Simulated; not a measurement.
PbCl2 (Pnma, No. 62) was calculated with LDA (PAW).

Settings: plane-wave cutoff 520 eV, 8×6×4 k mesh (along the axes of the cell as run), Fermi–Dirac smearing 0.01 eV, scalar-relativistic PAW data made under PBE.

Shape and atoms are relaxed at each volume.

Pressure at four volumes; x = ln(V/24.224 Å³). One pressure is withheld.

| V (Å³/atom) | x | P (GPa) |
|---|---|---|
| 23.255 | -0.0408 | ? |
| 23.740 | -0.0202 | 0.797 |
| 24.224 | 0.0000 | 0.001 |
| 25.193 | 0.0392 | -1.237 |

Question: Pass a parabola P(x) through the three rows shown, estimate the bulk modulus and its pressure derivative near zero pressure, and predict the withheld pressure.

Answer: Slopes between the rows: (0.001 − (0.797))/(0.0000 − (-0.0202)) = -39.41 and (-1.237 − (0.001))/(0.0392 − (0.0000)) = -31.58 GPa. Their difference over the span 0.0594 is c = 7.83/0.0594 = 131.8 GPa, so P(x) = 0.797 + (-39.41)(x − (-0.0202)) + 131.8 (x − (-0.0202))(x − (0.0000)). At the middle row B = −dP/dx = −[-39.41 + 131.8 × 0.0202] = 36.7 GPa, and B′ = dB/dP = 2c/B = 7.2. At x = -0.0408 the parabola gives 1.720 GPa; the run gives 1.739 GPa. The Birch–Murnaghan fit to the energies at all volumes has B0 = 36.7 GPa and B′ = 7.5.

Note: the volume lies 7 % below that of the published cell; the bulk modulus comes from volumes at which shape and atoms were relaxed.

Spin–orbit coupling is not included; it can shift volumes and moduli of such heavy elements.
